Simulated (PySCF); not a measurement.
# C5H13P: a tour of settings

Which settings matter for C5H13P (`CC[C@@H](C)PC`)?

Computed with PySCF 2.14.0, with density-fitted response routines of our own, on a single molecule in the gas phase. Atoms are numbered from 0 throughout.

### 1 The starting structure

19 atoms, charge 0, multiplicity 1; geometry from: GFN2-xTB.

Bonds of the start (Å): C0–C1 1.52, C1–C2 1.53, C2–C3 1.53, C2–P4 1.88, P4–C5 1.85, C0–H6 1.09, C0–H7 1.09, C0–H8 1.09, C1–H9 1.09, C1–H10 1.09, C2–H11 1.10, C3–H12 1.09, C3–H13 1.09, C3–H14 1.09, P4–H15 1.40, C5–H16 1.09, C5–H17 1.09, C5–H18 1.09.

### 2 NMR shieldings: PBE0/pcSseg-1

Job settings and geometry (Å):

```
{"job": {"kind": "nmr", "xc": "PBE0", "basis": "pcSseg-1"}, "charge": 0, "multiplicity": 1}
C     -2.008056    -1.347449     0.570583
C     -1.613200     0.093419     0.275613
C     -0.152382     0.248589    -0.154665
C      0.137732     1.709732    -0.489981
P      1.000558    -0.324948     1.217486
C      2.622000    -0.174239     0.333338
H     -3.075220    -1.413642     0.770094
H     -1.776470    -1.989461    -0.277598
H     -1.475365    -1.718172     1.444097
H     -1.786085     0.704380     1.165188
H     -2.251837     0.482933    -0.523061
H      0.029515    -0.370119    -1.043228
H     -0.575118     2.077535    -1.226955
H      1.138674     1.829839    -0.898056
H      0.053020     2.325988     0.404109
H      0.860571    -1.689863     0.932160
H      2.547608    -0.504708    -0.701487
H      3.349737    -0.789093     0.859899
H      2.964515     0.858531     0.365330
```

With the program's defaults for keys left out, this is: GIAO PBE0/pcSseg-1 NMR shielding, non-relativistic, gas phase.

Started as:

```
> OMP_NUM_THREADS=1 python probes_run.py task.json out
```

This one command runs all jobs of the session in turn.

Log:

```text
coarse grid: 15120 points
cycle   1  E = -539.2017741328  dE =  2.978e-01  |g| = 4.285e-01  |ddm| = 3.651e+00
cycle   2  E = -539.1907963147  dE =  1.098e-02  |g| = 4.803e-01  |ddm| = 7.922e-01
cycle   3  E = -539.2514454807  dE = -6.065e-02  |g| = 3.880e-02  |ddm| = 4.401e-01
cycle   4  E = -539.2517238278  dE = -2.783e-04  |g| = 2.312e-02  |ddm| = 7.494e-02
cycle   5  E = -539.2518561488  dE = -1.323e-04  |g| = 3.736e-03  |ddm| = 2.341e-02
cycle   6  E = -539.2518595062  dE = -3.357e-06  |g| = 1.315e-03  |ddm| = 5.783e-03
final grid: 137808 points
cycle   7  E = -539.2905575073  dE = -4.334e-05  |g| = 9.571e-03  |ddm| = 3.249e-02
cycle   8  E = -539.2905475085  dE =  9.999e-06  |g| = 1.144e-02  |ddm| = 1.787e-02
cycle   9  E = -539.2905811555  dE = -3.365e-05  |g| = 6.431e-04  |ddm| = 1.035e-02
cycle  10  E = -539.2905812534  dE = -9.790e-08  |g| = 2.382e-04  |ddm| = 9.500e-04
cycle  11  E = -539.2905812669  dE = -1.343e-08  |g| = 4.978e-05  |ddm| = 2.142e-04
cycle  12  E = -539.2905812675  dE = -6.025e-10  |g| = 1.742e-05  |ddm| = 6.864e-05
converged SCF energy = -539.2905812675

GIAO shielding tensors (ppm)
atom      isotropic    diamagn.    paramagn.     s11        s22        s33       span
  0 C      170.977     247.295     -76.318    159.728    169.511    183.691     23.963
  1 C      152.330     248.008     -95.677    138.827    146.507    171.657     32.830
  2 C      148.822     252.602    -103.781    134.608    147.898    163.959     29.351
  3 C      165.568     248.570     -83.002    152.839    157.210    186.655     33.816
  4 P      424.835     967.932    -543.097    361.805    429.135    483.565    121.760
  5 C      179.922     253.595     -73.673    167.985    181.795    189.987     22.002
  6 H       30.537      28.055       2.482     25.721     27.505     38.385     12.664
  7 H       30.958      30.750       0.208     26.863     29.015     36.995     10.132
  8 H       30.616      30.672      -0.056     25.255     31.300     35.294     10.039
  9 H       30.451      31.929      -1.478     26.579     29.853     34.920      8.340
 10 H       30.076      31.931      -1.854     24.585     29.592     36.052     11.467
 11 H       29.994      35.266      -5.271     27.683     28.011     34.289      6.605
 12 H       30.537      30.988      -0.451     26.046     27.998     37.567     11.521
 13 H       30.485      32.114      -1.629     24.599     30.262     36.596     11.997
 14 H       30.962      31.254      -0.292     27.662     28.511     36.714      9.051
 15 H       28.252      32.415      -4.163     22.445     28.906     33.405     10.960
 16 H       30.543      32.280      -1.737     25.586     28.763     37.279     11.693
 17 H       30.621      29.191       1.430     25.643     27.430     38.790     13.147
 18 H       30.632      30.988      -0.356     25.929     28.999     36.969     11.040
```

It took 18 s on 1 thread of Arm Neoverse V2, shared host; peak memory 0.8 GiB.

Shifts follow as δ = σ(reference) − σ, with reference shieldings (ppm) from runs at the same level and on the same kind of geometry: ¹H TMS 31.72, ¹³C TMS 186.9, ³¹P H3PO4 318.4. The references are single molecules in the gas phase, so shifts against H2O, NH3, PH3, H3PO4 or CFCl3 are not on the usual liquid scales and can be off by tens of ppm. Atoms listed in one row are averaged.

```
        atoms                              environment  σ (ppm)  δ (ppm)  δ scaled to CDCl3
           C2                       sp3 CH bonded to P    148.8     38.1               35.3
           C1                                  sp3 CH2    152.3     34.6               31.8
           C3                            methyl carbon    165.6     21.4               18.9
           C0                            methyl carbon    171.0     15.9               13.7
           C5                methyl carbon bonded to P    179.9      7.0                4.9
          H15   hydrogen on a phosphorus bonded to 2 C    28.25     3.46                  –
          H11        hydrogen on an sp3 CH bonded to P    29.99     1.72               1.73
          H10                   hydrogen on an sp3 CH2    30.08     1.64               1.65
           H9                   hydrogen on an sp3 CH2    30.45     1.27               1.30
H16, H17, H18  hydrogen on a methyl carbon bonded to P    30.60     1.12               1.16
H12, H13, H14              hydrogen on a methyl carbon    30.66     1.06               1.10
   H6, H7, H8              hydrogen on a methyl carbon    30.70     1.01               1.06
           P4              phosphorus bonded to 2 C, H    424.8   -106.5                  –
```

The scaled column applies a straight-line fit of computed shieldings to shifts measured in CDCl3 (root-mean-square error 0.16 ppm for H, 1.9 ppm for C).

The run also stored atomic charges by several schemes (e):

```
atoms  Mulliken    IAO  Hirshfeld  ESP fit
   C0     -0.27  -0.42      -0.12    -0.31
   C1     -0.22  -0.25      -0.07    -0.11
   C2     -0.54  -0.26      -0.06     0.18
   C3     -0.21  -0.42      -0.12    -0.50
   P4      0.22   0.32       0.11    -0.29
   C5     -0.52  -0.60      -0.17    -0.27
```

Mayer bond orders: C0–C1 1.06, C1–C2 1.00, C2–C3 1.03, C2–P4 0.95, P4–C5 0.99.

### 3 Excited states and response: PBE0/def2-SVPD

Same as in step 2 but for these lines:

```diff
@@ -1,2 +1,2 @@
-{"job": {"kind": "nmr", "xc": "PBE0", "basis": "pcSseg-1"}, "charge": 0, "multiplicity": 1}
+{"job": {"kind": "uv", "xc": "PBE0", "basis": "def2-SVPD", "nstates": 6, "ntriplets": 2}, "charge": 0, "multiplicity": 1}
 C     -2.008056    -1.347449     0.570583
```

With the program's defaults for keys left out, this is: TDDFT PBE0/def2-SVPD, vertical, gas phase, core orbitals frozen in the response.

Log:

```text
coarse grid: 15120 points
cycle   1  E = -538.9827785581  dE =  2.452e-01  |g| = 4.069e-01  |ddm| = 5.815e+00
cycle   2  E = -538.9722875582  dE =  1.049e-02  |g| = 4.607e-01  |ddm| = 1.324e+00
cycle   3  E = -539.0295666422  dE = -5.728e-02  |g| = 3.939e-02  |ddm| = 6.627e-01
cycle   4  E = -539.0298576597  dE = -2.910e-04  |g| = 2.441e-02  |ddm| = 1.122e-01
cycle   5  E = -539.0300133888  dE = -1.557e-04  |g| = 3.885e-03  |ddm| = 4.096e-02
cycle   6  E = -539.0300174342  dE = -4.045e-06  |g| = 1.156e-03  |ddm| = 1.019e-02
final grid: 137808 points
cycle   7  E = -539.0985678102  dE = -5.628e-05  |g| = 9.359e-03  |ddm| = 1.605e-01
cycle   8  E = -539.0985581779  dE =  9.632e-06  |g| = 1.110e-02  |ddm| = 2.932e-02
cycle   9  E = -539.0985910393  dE = -3.286e-05  |g| = 7.071e-04  |ddm| = 1.572e-02
cycle  10  E = -539.0985911697  dE = -1.304e-07  |g| = 2.514e-04  |ddm| = 1.834e-03
cycle  11  E = -539.0985911851  dE = -1.539e-08  |g| = 6.067e-05  |ddm| = 4.704e-04
cycle  12  E = -539.0985911861  dE = -9.485e-10  |g| = 1.951e-05  |ddm| = 1.509e-04
converged SCF energy = -539.0985911861

Static polarisability (au): isotropic 88.543, principal 75.551 88.798 101.279

Singlet excitations
state   eV       nm        f      main configurations
  1   6.1557    201.4   0.03497   H->L 0.97
  2   6.5206    190.1   0.08209   H->L+1 0.95
  3   7.0797    175.1   0.07408   H->L+3 0.71, H->L+2 0.19
  4   7.1170    174.2   0.00591   H->L+2 0.76, H->L+3 0.19
  5   7.3413    168.9   0.11187   H->L+4 0.95
  6   7.7843    159.3   0.00901   H-1->L 0.53, H->L+5 0.26, H->L+6 0.12

Triplet excitations (Tamm-Dancoff, eV): 5.2430 5.4103
```

It took 29 s on 1 thread of Arm Neoverse V2, shared host; peak memory 0.86 GiB.

The orbitals next to the gap, with their largest atomic shares:

```
orbital     eV                       atoms
 HOMO−3  -9.43   C1 21 %, C2 16 %, H9 13 %
 HOMO−2  -9.09   C2 17 %, C1 15 %, C3 14 %
 HOMO−1  -8.49   P4 22 %, C2 21 %, C1 13 %
   HOMO  -6.74   P4 61 %, C2 12 %, C5 10 %
   LUMO   0.53  P4 20 %, C5 19 %, H15 12 %
 LUMO+1   0.79   P4 17 %, C0 14 %, C1 11 %
 LUMO+2   1.33  C3 18 %, H14 10 %, H12 9 %
```

With each of the 6 states as a Gaussian band of 0.4 eV half-width at 1/e, the curve within the window shown has maxima at 171 nm (ε 7,200) L/(mol cm). Beyond the last state computed it falls off for lack of states. The curve at chosen wavelengths:

(nm, ε (L/mol/cm)): (153, 358), (156, 879), (159, 1881), (161, 2861), (164, 4629), (167, 6250), (170, 7134), (172, 7187), (175, 6620), (178, 5732), (181, 5000), (183, 4712), (186, 4539), (189, 4482), (192, 4333), (194, 4130), (197, 3674), (200, 3094), (203, 2474), (205, 2073), (208, 1525), (211, 1066), (214, 708), (216, 524), (219, 320), (222, 186)

Ground-state properties from the same run:

```
           property  computed
  dipole moment (D)      1.31
polarisability (Å³)     13.12
 HOMO–LUMO gap (eV)      7.27
      −ε(HOMO) (eV)      6.74
```

(Part 1 of 3 ends here.)
